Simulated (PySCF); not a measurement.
# doublet C2H3O2: levels of theory compared

Aim: a comparison of 3 runs (U-wB97X/aug-cc-pVDZ, UCAM-B3LYP/aug-cc-pVDZ, UM06-2X/aug-cc-pVDZ) of doublet C2H3O2. 

The results are computed with PySCF 2.14.0.

## 1. The structure to begin with

C2H3O2: 7 atoms, total charge 0, spin state doublet. SMILES of the parent species: `CC(=O)[O-]`. Geometry: relaxed at GFN2-xTB. That shape belongs to the parent species and isn't relaxed for this state.

Bond lengths: C1–C2 1.586 Å, C2–O3 1.239 Å, C2–O4 1.239 Å, C1–H5 1.089 Å, C1–H6 1.089 Å, C1–H7 1.090 Å. Angles: C1–C2–O3 115.5°, C1–C2–O4 115.6°, O3–C2–O4 128.9°, C2–C1–H5 110.3°, C2–C1–H6 110.1°, C2–C1–H7 108.5°, H5–C1–H6 110.2°, H5–C1–H7 108.9°, H6–C1–H7 108.7°.

## 2. The energy at U-wB97X/aug-cc-pVDZ (run 1)

job.py

```python
from pyscf import gto, dft

molecule = gto.M(
    atom=[
    ('C', (-0.347900, 0.555510, -0.163180)),
    ('C', (0.483280, -0.741860, 0.212880)),
    ('O', (0.863820, -0.808430, 1.390470)),
    ('O', (0.653340, -1.554680, -0.707110)),
    ('H', (-0.274920, 0.754610, -1.231440)),
    ('H', (0.016010, 1.410800, 0.404260)),
    ('H', (-1.393620, 0.384050, 0.094120)),
],
    max_memory=1860,
    charge=0,
    spin=1,
    verbose=4,
    basis='aug-cc-pvdz',
)

myscf = dft.UKS(molecule)
myscf.xc = 'wb97x'
myscf.conv_tol = 1e-10
myscf.grids.level = 5
myscf.kernel()
if not myscf.converged:
    myscf = myscf.newton().run(myscf.mo_coeff, myscf.mo_occ)

energy = myscf.e_tot
print('Final energy', energy)
```

On the command line:

```sh
OMP_NUM_THREADS=1 python job.py
```

Output:

```text
PySCF version 2.14.0

[... 128 lines left out ...]
converged SCF energy = -228.361670080297  <S^2> = 0.75780398  2S+1 = 2.0077888
Final energy -228.36167008029736
```

Run time: 94 s. Hardware: 1 thread of Arm Neoverse V1, shared host; peak memory 0.67 GiB.

## 3. The energy at UCAM-B3LYP/aug-cc-pVDZ (run 2)

input.py

```python
from pyscf import gto, dft

mol = gto.Mole()
mol.atom = '''
C     -0.347900     0.555510    -0.163180
C      0.483280    -0.741860     0.212880
O      0.863820    -0.808430     1.390470
O      0.653340    -1.554680    -0.707110
H     -0.274920     0.754610    -1.231440
H      0.016010     1.410800     0.404260
H     -1.393620     0.384050     0.094120
'''
mol.verbose = 3
mol.spin = 1
mol.max_memory = 1860
mol.basis = 'aug-cc-pvdz'
mol.charge = 0
mol.build()

ks = dft.UKS(mol)
ks.xc = 'cam-b3lyp'
ks.conv_tol = 1e-10
ks.grids.level = 5
ks.kernel()
if not ks.converged:
    ks = ks.newton().run(ks.mo_coeff, ks.mo_occ)

e_tot = ks.e_tot
print('Final energy', e_tot)
```

On the command line:

```sh
OMP_NUM_THREADS=1 python input.py
```

Output:

```text
WARN: HOMO -0.347752108510539 >= LUMO -0.34775210851054

converged SCF energy = -228.329292785221  <S^2> = 0.75755976  2S+1 = 2.0075455
Final energy -228.3292927852214
```

It took 2.2 min on 1 thread of Arm Neoverse V1, shared host; peak memory 0.67 GiB.

## 4. The energy at UM06-2X/aug-cc-pVDZ (run 3)

input.py

```python
from pyscf import gto, dft

mol = gto.M(
    atom='''
C       -0.347900       0.555510      -0.163180
C        0.483280      -0.741860       0.212880
O        0.863820      -0.808430       1.390470
O        0.653340      -1.554680      -0.707110
H       -0.274920       0.754610      -1.231440
H        0.016010       1.410800       0.404260
H       -1.393620       0.384050       0.094120
''',
    verbose=4,
    basis='aug-cc-pvdz',
    spin=1,
    charge=0,
    max_memory=1860,
)

ks = dft.UKS(mol)
ks.xc = 'm06-2x'
ks.grids.level = 5
ks.conv_tol = 1e-10
ks.kernel()
if not ks.converged:
    ks = ks.newton().run(ks.mo_coeff, ks.mo_occ)

e_tot = ks.e_tot
print('Final energy', e_tot)
```

On the command line:

```sh
OMP_NUM_THREADS=1 python input.py
```

Output:

```text
PySCF version 2.14.0

[... 154 lines left out ...]
converged SCF energy = -228.325316238964  <S^2> = 0.75843331  2S+1 = 2.0084156
Final energy -228.32531623896415
```

Run time: 3.6 min. Hardware: 1 thread of Arm Neoverse V1, shared host; peak memory 0.72 GiB.

## 5. The series

| run | level | energy (Eh) | dipole moment (D) | HOMO energy (eV) | LUMO energy (eV) | wall time |
| --- | --- | --- | --- | --- | --- | --- |
| 1 | U-wB97X/aug-cc-pVDZ | -228.361670 | 3.27 | -10.24 | -3.82 | 94 s |
| 2 | UCAM-B3LYP/aug-cc-pVDZ | -228.329293 | 3.27 | -9.27 | -4.84 | 2.2 min |
| 3 | UM06-2X/aug-cc-pVDZ | -228.325316 | 3.34 | -9.19 | -5.07 | 3.6 min |

## 6. Outcome

| quantity | value |
| --- | --- |
| run 3: total energy | -228.32532 Eh |
| run 3: dipole moment | 3.34 D |
| run 3: HOMO energy (highest over α and β) | -9.19 eV |
| run 3: LUMO energy (lowest over α and β) | -5.07 eV |
| run 3: ⟨S²⟩ | 0.758 |

The dipole moment (its size) runs from 3.27 D (U-wB97X/aug-cc-pVDZ) to 3.34 D (UM06-2X/aug-cc-pVDZ). Totals of different functionals can't be ranked against each other. All runs together took 7.4 min, the longest 3.6 min.
